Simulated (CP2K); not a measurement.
# C3H7F (2-fluoropropane) at PBE/cc-pVDZ

What is the energy change on altering one bond length of C3H7F (2-fluoropropane) at PBE/cc-pVDZ? 

Program for the calculation: CP2K 2026.2.

## 1. The system as given

C3H7F: 11 atoms, total charge 0, spin state singlet. SMILES: `CC(C)F`. The shape is that of a PBE0-D4/def2-TZVP optimisation.

Bond lengths: C1–C2 1.508 Å, C2–C3 1.508 Å, C2–F4 1.396 Å, C1–H5 1.091 Å, C1–H6 1.092 Å, C1–H7 1.092 Å, C2–H8 1.096 Å, C3–H9 1.092 Å, C3–H10 1.091 Å, C3–H11 1.092 Å. Some angles: C1–C2–C3 113.9°, C1–C2–F4 108.3°, C3–C2–F4 108.3°, C1–C2–H8 110.1°, C3–C2–H8 110.1°, F4–C2–H8 105.9°, C2–C1–H5 110.6°, C2–C1–H6 110.3°, C2–C1–H7 110.4°, C2–C3–H9 110.4°.

## 2. A single-point energy at PBE/cc-pVDZ

Input file molecule.xyz:

```xyz
11

C     -0.234500     1.045100    -0.703000
C     -0.479600    -0.306600    -0.081300
C      0.626400    -0.766200     0.834700
F     -0.614100    -1.242400    -1.108400
H     -1.041900     1.303400    -1.390000
H     -0.180600     1.814100     0.071000
H      0.707700     1.043900    -1.256000
H     -1.436600    -0.307200     0.453700
H      1.578500    -0.788700     0.299400
H      0.417300    -1.766700     1.216600
H      0.722800    -0.085600     1.683800
```

Input file job.inp:

```
&GLOBAL
  PROJECT_NAME job
  RUN_TYPE ENERGY
  PRINT_LEVEL MEDIUM
&END GLOBAL
&FORCE_EVAL
  METHOD Quickstep
  &DFT
    BASIS_SET_FILE_NAME ./cc_pvdz.basis
    POTENTIAL_FILE_NAME POTENTIAL
    ! Quickstep
    &QS
      METHOD GAPW
      EPS_DEFAULT 1.0E-10
    &END QS
    &MGRID
      CUTOFF 280
      REL_CUTOFF 50
      NGRIDS 4
    &END MGRID
    ! isolated system
    &POISSON
      PERIODIC NONE
      POISSON_SOLVER MULTIPOLE
    &END POISSON
    ! self-consistent field
    &SCF
      SCF_GUESS ATOMIC
      EPS_SCF 1.0E-07
      MAX_SCF 100
      ADDED_MOS 5
      &DIAGONALIZATION
        ALGORITHM STANDARD
      &END DIAGONALIZATION
      &MIXING
        METHOD DIRECT_P_MIXING
        ALPHA 0.4
      &END MIXING
    &END SCF
    &XC
      &XC_FUNCTIONAL
        &GGA_X_PBE
        &END GGA_X_PBE
        &GGA_C_PBE
        &END GGA_C_PBE
      &END XC_FUNCTIONAL
    &END XC
    ! extra output
    &PRINT
      &MOMENTS
        PERIODIC F
        REFERENCE COM
        MAX_MOMENT 1
      &END MOMENTS
      &MO ON
        ENERGIES T
        OCCUPATION_NUMBERS T
        NDIGITS 6
        &EACH
          QS_SCF 0
        &END EACH
        ADD_LAST NUMERIC
      &END MO
      &LOWDIN ON
      &END LOWDIN
      &HIRSHFELD OFF
      &END HIRSHFELD
      &MO_MOLDEN ON
        NDIGITS 8
      &END MO_MOLDEN
    &END PRINT
  &END DFT
  &SUBSYS
    ! box in angstrom
    &CELL
      ABC 10 10.6 10.1
      PERIODIC NONE
    &END CELL
    &TOPOLOGY
      COORD_FILE_NAME molecule.xyz
      COORD_FILE_FORMAT XYZ
      &CENTER_COORDINATES
      &END CENTER_COORDINATES
    &END TOPOLOGY
    &KIND C
      BASIS_SET cc-pVDZ
      POTENTIAL ALL
      LEBEDEV_GRID 194
      RADIAL_GRID 100
    &END KIND
    &KIND F
      BASIS_SET cc-pVDZ
      POTENTIAL ALL
      LEBEDEV_GRID 194
      RADIAL_GRID 100
    &END KIND
    &KIND H
      BASIS_SET cc-pVDZ
      POTENTIAL ALL
      LEBEDEV_GRID 194
      RADIAL_GRID 100
    &END KIND
  &END SUBSYS
&END FORCE_EVAL
```

Launch:

```bash
OMP_NUM_THREADS=1 cp2k.psmp -i job.inp -o job.out
```

The program printed:

```text
CP2K| version string:                                       CP2K version 2026.2
[...]
 GLOBAL| Method name                                                        CP2K
[...]
 GLOBAL| Run type                                                         ENERGY
[...]
 DFT| Spin restricted Kohn-Sham (RKS) calculation                            RKS
 DFT| Multiplicity                                                             1
[...]
 DFT| Charge                                                                   0
[...]
 FUNCTIONAL| GGA_X_PBE:
[...]
 FUNCTIONAL| GGA_C_PBE:
[...]
 QS| Method:                                                                GAPW
[...]
 QS| Density cutoff [a.u.]:                                                140.0
[...]
 QS| Relative density cutoff [a.u.]:                                        25.0
[...]
                             - Atoms:                                         11
[...]
                             - Spherical basis functions:                     91
[...]
 Number of electrons:                                                         34
[...]
     1 P_Mix/Diag. 0.40E+00    1.0     0.93255116      -218.5728223501 -2.19E+02
[...]
    15 DIIS/Diag.  0.45E-07    1.1     0.00000002      -218.1129748103 -2.56E-13
  *** SCF run converged in    15 steps ***
[...]
  Overlap energy of the core charge distribution:               0.00000593803751
  Self energy of the core charge distribution:               -201.77494725403753
  Core Hamiltonian energy:                                    -23.04174718051750
  Hartree energy:                                              59.14077502984466
  Exchange-correlation energy:                                -11.53185307267746
[...]
                     Mulliken Population Analysis
 #  Atom  Element  Kind  Atomic population                           Net charge
       1     C        1          6.020320                             -0.020320
       2     C        1          5.926894                              0.073106
       3     C        1          6.020416                             -0.020416
       4     F        2          9.219341                             -0.219341
       5     H        3          0.966450                              0.033550
       6     H        3          0.973886                              0.026114
       7     H        3          0.967485                              0.032515
       8     H        3          0.997564                              0.002436
       9     H        3          0.967275                              0.032725
      10     H        3          0.966557                              0.033443
      11     H        3          0.973812                              0.026188
 # Total charge                             34.000000                 -0.000000
[...]
  Dipole moment [Debye]
    X=  0.2475727E+00 Y=  0.1082066E+01 Z=  0.1135271E+01  Total=      1.5877654
 ENERGY| Total FORCE_EVAL ( QS ) energy [hartree]           -218.112974810306866
[...]
```

Run time: 17 s. Hardware: 1 thread of Arm Neoverse V1, shared host; peak memory 0.6 GiB.

## 3. The distorted shape at the same level

Input file molecule.xyz:

```xyz
11

C     -0.375854     1.045280    -0.620036
C     -0.620954    -0.306420     0.001664
C      0.485046    -0.766020     0.917664
F     -0.755454    -1.242220    -1.025436
H     -1.183254     1.303580    -1.307036
H     -0.321954     1.814280     0.153964
H      0.707700     1.043900    -1.256000
H     -1.577954    -0.307020     0.536664
H      1.437146    -0.788520     0.382364
H      0.275946    -1.766520     1.299564
H      0.581446    -0.085420     1.766764
```

Input file job.inp:

```
&FORCE_EVAL
  METHOD QUICKSTEP
  &DFT
    BASIS_SET_FILE_NAME ./cc_pvdz.basis
    POTENTIAL_FILE_NAME POTENTIAL
    &QS
      METHOD GAPW
      EPS_DEFAULT 1.0E-10
    &END
    &MGRID
      CUTOFF 280
      REL_CUTOFF 50
      NGRIDS 4
    &END
    &POISSON
      PERIODIC NONE
      POISSON_SOLVER MULTIPOLE
    &END
    &SCF
      SCF_GUESS ATOMIC
      EPS_SCF 1.0E-06
      MAX_SCF 30
      &OT
        MINIMIZER CG
        PRECONDITIONER FULL_ALL
      &END
      &OUTER_SCF
        EPS_SCF 1.0E-06
        MAX_SCF 10
      &END
    &END
    &XC
      &XC_FUNCTIONAL
        &GGA_X_PBE
        &END
        &GGA_C_PBE
        &END
      &END
    &END
    &PRINT
      &MOMENTS
        PERIODIC F
        REFERENCE COM
        MAX_MOMENT 1
      &END
      &MO_CUBES
        NLUMO 1
        NHOMO -1
        WRITE_CUBE F
      &END
      &LOWDIN ON
      &END
      &HIRSHFELD OFF
      &END
      &MO_MOLDEN ON
        NDIGITS 8
        NLUMO 1
      &END
    &END
  &END
  &SUBSYS
    &CELL
      ABC 10 10.6 10.1
      PERIODIC NONE
    &END
    &TOPOLOGY
      COORD_FILE_NAME molecule.xyz
      COORD_FILE_FORMAT XYZ
      &CENTER_COORDINATES
      &END
    &END
    &KIND C
      BASIS_SET cc-pVDZ
      POTENTIAL ALL
      LEBEDEV_GRID 194
      RADIAL_GRID 100
    &END
    &KIND F
      BASIS_SET cc-pVDZ
      POTENTIAL ALL
      LEBEDEV_GRID 194
      RADIAL_GRID 100
    &END
    &KIND H
      BASIS_SET cc-pVDZ
      POTENTIAL ALL
      LEBEDEV_GRID 194
      RADIAL_GRID 100
    &END
  &END
&END

&GLOBAL
  PROJECT_NAME job
  RUN_TYPE ENERGY
  PRINT_LEVEL MEDIUM
&END
```

Launch:

```bash
OMP_NUM_THREADS=1 cp2k.psmp job.inp > job.out
```

The program printed:

```text
CP2K| version string:                                       CP2K version 2026.2
[...]
 GLOBAL| Method name                                                        CP2K
[...]
 GLOBAL| Run type                                                         ENERGY
[...]
 DFT| Spin restricted Kohn-Sham (RKS) calculation                            RKS
 DFT| Multiplicity                                                             1
[...]
 DFT| Charge                                                                   0
[...]
 FUNCTIONAL| GGA_X_PBE:
[...]
 FUNCTIONAL| GGA_C_PBE:
[...]
 QS| Method:                                                                GAPW
[...]
 QS| Density cutoff [a.u.]:                                                140.0
[...]
 QS| Relative density cutoff [a.u.]:                                        25.0
[...]
                             - Atoms:                                         11
[...]
                             - Spherical basis functions:                     91
[...]
 Number of electrons:                                                         34
[...]
     1 OT CG       0.15E+00    1.0     0.19334300      -211.3440571675 -2.11E+02
[...]
    19 OT CG       0.34E+00    1.1     0.00000093      -218.1036032672 -8.19E-10
  *** SCF run converged in    19 steps ***
[...]
  Overlap energy of the core charge distribution:               0.00000512426295
  Self energy of the core charge distribution:               -201.77494725403753
  Core Hamiltonian energy:                                    -23.17523750375591
  Hartree energy:                                              59.24659581015791
  Exchange-correlation energy:                                -11.48403053248704
[...]
 WARNING : did not converge in ot_eigensolver
 number of iterations          299  exceeded maximum
 current gradient / target gradient   5.3492945429145503E-005  /    1.0000000000000001E-005
[...]
                     Mulliken Population Analysis
 #  Atom  Element  Kind  Atomic population                           Net charge
       1     C        1          6.066417                             -0.066417
       2     C        1          5.914102                              0.085898
       3     C        1          6.017900                             -0.017900
       4     F        2          9.218318                             -0.218318
       5     H        3          0.960635                              0.039365
       6     H        3          0.967641                              0.032359
       7     H        3          0.952289                              0.047711
       8     H        3          0.995321                              0.004679
       9     H        3          0.966739                              0.033261
      10     H        3          0.966700                              0.033300
      11     H        3          0.973939                              0.026061
 # Total charge                             34.000000                 -0.000000
[...]
  Dipole moment [Debye]
    X=  0.1520104E+00 Y=  0.1053729E+01 Z=  0.1201285E+01  Total=      1.6051598
[...]
 WARNING : did not converge in ot_eigensolver
 number of iterations          299  exceeded maximum
 current gradient / target gradient   5.3560616973614907E-005  /    1.0000000000000001E-005
[...]
 HOMO - LUMO gap [eV] :    8.190132
 ENERGY| Total FORCE_EVAL ( QS ) energy [hartree]           -218.103603267174492
[...]
```

It took 35 s on 1 thread of Arm Neoverse V1, shared host; peak memory 0.6 GiB.

## 4. Summary of results

Level: PBE/cc-pVDZ.

| quantity | value |
| --- | --- |
| first shape: total energy | -218.11297 Eh |
| first shape: dipole moment | 1.59 D |
| first shape: HOMO energy | -7.17 eV |
| first shape: LUMO energy | 1.10 eV |
| first shape: HOMO–LUMO gap | 8.27 eV |
| distorted shape: total energy | -218.10360 Eh |
| distorted shape: dipole moment | 1.61 D |
| distorted shape: HOMO energy | -7.18 eV |
| distorted shape: LUMO energy | 1.01 eV |
| distorted shape: HOMO–LUMO gap | 8.19 eV |
| energy change with the C1–H7 bond stretched from 1.092 to 1.256 Å | 0.255 eV |

With the C1–H7 bond stretched from 1.092 to 1.256 Å the energy rises by 0.26 eV (24.6 kJ/mol). The first shape isn't relaxed at this level, so the change isn't measured from a minimum.
